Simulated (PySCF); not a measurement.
Job file and geometry (Å, from PBE0-D3(BJ)/def2-TZVP) of an NMR shielding run on Trifluoroethylene, C2HF3, GIAO PBE0/pcSseg-2 NMR shielding, non-relativistic, gas phase in PySCF; density fitting, a coarse starting grid and PySCF grid level 2 are the driver's defaults:

```
$ OMP_NUM_THREADS=1 python probes_run.py task.json out

{"job": {"kind": "nmr", "xc": "PBE0", "basis": "pcSseg-2"}, "charge": 0, "multiplicity": 1}
F     -0.325717     0.541555    -1.655142
C     -0.022931    -0.274331    -0.646213
C      0.044018     0.179020     0.591893
F     -0.168719     1.417561     0.952921
F      0.339415    -0.586244     1.616446
H      0.159759    -1.307095    -0.901947
```

Task: Write the output of this run.

Result: 
```
coarse grid: 6056 points
cycle   1  E = -376.0033701134  dE =  8.534e-01  |g| = 7.085e-01  |ddm| = 1.796e+00
cycle   2  E = -375.9055309811  dE =  9.784e-02  |g| = 1.067e+00  |ddm| = 7.529e-01
cycle   3  E = -376.0789737348  dE = -1.734e-01  |g| = 7.638e-02  |ddm| = 4.987e-01
cycle   4  E = -376.0796508910  dE = -6.772e-04  |g| = 4.271e-02  |ddm| = 5.504e-02
cycle   5  E = -376.0799290707  dE = -2.782e-04  |g| = 8.344e-03  |ddm| = 2.505e-02
cycle   6  E = -376.0799393036  dE = -1.023e-05  |g| = 2.572e-03  |ddm| = 4.836e-03
cycle   7  E = -376.0799406883  dE = -1.385e-06  |g| = 4.140e-04  |ddm| = 1.651e-03
final grid: 62600 points
cycle   8  E = -376.0769593719  dE = -6.641e-05  |g| = 4.354e-03  |ddm| = 2.272e-02
cycle   9  E = -376.0769564912  dE =  2.881e-06  |g| = 6.186e-03  |ddm| = 4.853e-03
cycle  10  E = -376.0769630830  dE = -6.592e-06  |g| = 5.942e-04  |ddm| = 2.750e-03
cycle  11  E = -376.0769631378  dE = -5.481e-08  |g| = 1.821e-04  |ddm| = 4.801e-04
cycle  12  E = -376.0769631428  dE = -4.947e-09  |g| = 7.790e-05  |ddm| = 1.343e-04
cycle  13  E = -376.0769631440  dE = -1.187e-09  |g| = 1.552e-05  |ddm| = 5.248e-05
cycle  14  E = -376.0769631440  dE = -4.650e-11  |g| = 2.822e-06  |ddm| = 1.035e-05
converged SCF energy = -376.0769631440

GIAO shielding tensors (ppm)
atom      isotropic    diamagn.    paramagn.     s11        s22        s33       span
  0 F      390.775     465.760     -74.986    316.363    396.227    459.734    143.371
  1 C       57.750     249.446    -191.696      2.529     77.886     92.835     90.306
  2 C       14.549     251.369    -236.820    -59.421     45.127     57.941    117.362
  3 F      274.795     467.008    -192.212    240.287    283.627    300.472     60.186
  4 F      305.019     466.937    -161.918    273.680    301.233    340.145     66.465
  5 H       24.780      29.663      -4.883     22.680     22.962     28.698      6.018
```

Task: Turn these shieldings into chemical shifts. Chemical shifts δ = σref − σ; CFCl3 for ¹⁹F (σref 174.31); ¹³C (σref 186.03) and ¹H (σref 31.52) vs TMS, all at this level.

Result: Averaging equivalent atoms: F 3: -100.5; F 4: -130.7; F 0: -216.5; C 2: 171.5; C 1: 128.3; H 5: 6.74 ppm. Unscaled 19F shifts against computed CFCl3 carry errors that often reach 10 to 50 ppm.

Size and cost of the density-fitted run: 194 basis functions, 11 s wall time on 1 thread of an Intel Xeon 6975P-C, shared host; peak memory 0.76 GiB.
